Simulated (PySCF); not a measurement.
Telling isomers of C$_{3}$H$_{3}$F$_{3}$ apart by NMR

PySCF 2.14 calculation with couplings computed with B3LYP/pcJ-1, NMR shieldings at PBE0/pcSseg-1/GIAO and geometry: PBE0-D3(BJ)/def2-SVP; one conformer, non-relativistic Hamiltonian, in vacuum, fast rotation and ring inversion assumed for equivalent nuclei.

Referencing at the same level of theory: $^{1}$H (σref 31.27) and $^{13}$C (σref 184.41) against TMS. Multiplet labels drop J under 1 Hz and among equivalent protons, and merge close values. Unscaled 3J(H,H) run several per cent high. Vicinal couplings that depend on rotamer populations or ring flexing (ring, CH–CH, X–H and H–F types) are those of the one conformer. One-bond C–F couplings are unscaled and too large by tens of Hz. Shifts are as computed. Against solution values, carbons near 30 ppm lie about +2 ppm off and those near 130 ppm about +5 ppm. Of 1313 compounds with measured shifts, 239 miss one by over three times the rms of a fit or turn the order of signals round; such compounds aren't used in these exercises.

(1) Tabulate the signals of `F/C=C/C(F)F`, `C=CC(F)(F)F` and their relative energies.

(2) What is the quickest way to tell F/C=C/C(F)F from C=CC(F)(F)F?

## Answers

(1) 
```json
{"SMILES": "F/C=C/C(F)F", "carbon types": "3×CH", "δC": "164.3, 115.0, 112.5", "δH": "7.16 (m, 1H), 6.30 (tdt, 1H), 5.50 (qdd, 1H)", "E rel. (kcal/mol)": "13.1"}
{"SMILES": "C=CC(F)(F)F", "carbon types": "1×C 1×CH 1×CH2", "δC": "136.1, 131.1, 127.2", "δH": "6.23 (m, 1H), 6.01 (m, 1H), 5.90 (m, 1H)", "E rel. (kcal/mol)": "0.0"}
```

Energies are electronic energies at PBE0/pcSseg-1 on these geometries, without zero-point or thermal terms, each for the one conformer computed, which needn't be the lowest.

(2) Both give the same number of carbon signals, but DEPT or the intensities differ. The first has an alkene CH at 164.3 ppm, the second a terminal =CH2 carbon at 131.1 ppm. Their most deshielded carbons lie at 164.3 and 136.1 ppm. In the proton spectra the most deshielded non-exchanging signals are 7.16 (m, 1H) and 6.23 (m, 1H).

Wall-clock times with 9 atoms in the input: PBE0/pcSseg-1 NMR shielding (2 runs), 6.3 to 7.7 s each; B3LYP/pcJ-1 indirect spin-spin coupling (2 runs), 28 to 34 s each. They ran on one thread of Arm Neoverse V1 or Arm Neoverse V2. This isn't a like-for-like benchmark. The hosts were shared, so the times are rough.
